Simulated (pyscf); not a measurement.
Single points on ωB97X-D3(BJ)/def2-SVP structures (PySCF, gas phase).

Q: Estimate the classical barrier height and the reaction energy of H₂N–SiH₂–F + hydrogen (H₂) → silylamine (H₂N–SiH₃) + hydrogen fluoride (HF) at ωB97M-D3(BJ)/def2-TZVP. The step runs on the singlet surface, breaks F–Si, H–H and forms H–Si, F–H; take the separated reactants as zero.

A: ΔE‡ = 234.3 kJ/mol, ΔE = +142.2 kJ/mol. Zero-point energy shifts the barrier by +12.9 kJ/mol. It is a four-centre exchange, with an imaginary mode of 1108i cm⁻¹. The same reactants have a lower exit, to F–SiH₃ + NH₃ (barrier +188.0 kJ/mol at ωB97M-D3(BJ)/def2-TZVP, against +234.3 kJ/mol here). One saddle was located; it need not be the lowest between these sides.
